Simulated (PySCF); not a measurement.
Gas-phase reaction: 6 CH₂Cl ⇌ CH₂Cl₂ + 4 HCl + C₅H₆ (cyclopentadiene)

Computed with PySCF and rigid-rotor harmonic-oscillator thermochemistry at 1 bar. † marks an energy on the PBE0/def2-TZVP geometry and frequencies; other levels use their own. 6-31G* has spherical d functions here. Open shells (unrestricted): CH₂Cl (multiplicity 2); the rest are closed-shell singlets. B3LYP is the form with VWN-RPA correlation. CH₂Cl: computed as isolated molecules; such fragments, hydroxides, amides, oligomers or adducts are transient or little studied in the gas. The harmonic model lacks anharmonicity and excited electronic states, which grow with temperature; levels with a mode under 35 cm⁻¹ are left out. Warning, point group unlike the PBE0 one: CH₂Cl (B3LYP/6-31G*, HF/6-31G*).

ΔH° and ΔS° at 298 K: B3LYP/6-31G* -897 kJ, -243 J/K; HF/6-31G* -633 kJ, -198 J/K; M06-2X/def2-TZVP† -989 kJ, -188 J/K; PBE0/def2-QZVP† -935 kJ, -188 J/K; PBE0/def2-TZVP -927 kJ, -188 J/K; r2SCAN/def2-TZVP† -877 kJ, -188 J/K.

Problem. With the heat capacities included, give log10 K (1 bar) at 600, 1200, 1400, 1600, 2500 K from B3LYP/6-31G*, HF/6-31G*, M06-2X/def2-TZVP†, PBE0/def2-QZVP†, PBE0/def2-TZVP, r2SCAN/def2-TZVP†.

Solution. 
```json
[
 {"T (K)": "600", "B3LYP/6-31G*": "65.2", "HF/6-31G*": "44.6", "M06-2X/def2-TZVP†": "76.1", "PBE0/def2-QZVP†": "71.4", "PBE0/def2-TZVP": "70.7", "r2SCAN/def2-TZVP†": "66.3"},
 {"T (K)": "1200", "B3LYP/6-31G*": "25.9", "HF/6-31G*": "16.8", "M06-2X/def2-TZVP†": "32.8", "PBE0/def2-QZVP†": "30.4", "PBE0/def2-TZVP": "30.1", "r2SCAN/def2-TZVP†": "27.9"},
 {"T (K)": "1400", "B3LYP/6-31G*": "20.3", "HF/6-31G*": "12.9", "M06-2X/def2-TZVP†": "26.7", "PBE0/def2-QZVP†": "24.6", "PBE0/def2-TZVP": "24.3", "r2SCAN/def2-TZVP†": "22.5"},
 {"T (K)": "1600", "B3LYP/6-31G*": "16.1", "HF/6-31G*": "9.9", "M06-2X/def2-TZVP†": "22.0", "PBE0/def2-QZVP†": "20.3", "PBE0/def2-TZVP": "20.0", "r2SCAN/def2-TZVP†": "18.4"},
 {"T (K)": "2500", "B3LYP/6-31G*": "5.6", "HF/6-31G*": "2.6", "M06-2X/def2-TZVP†": "10.5", "PBE0/def2-QZVP†": "9.4", "PBE0/def2-TZVP": "9.2", "r2SCAN/def2-TZVP†": "8.2"}
]
```
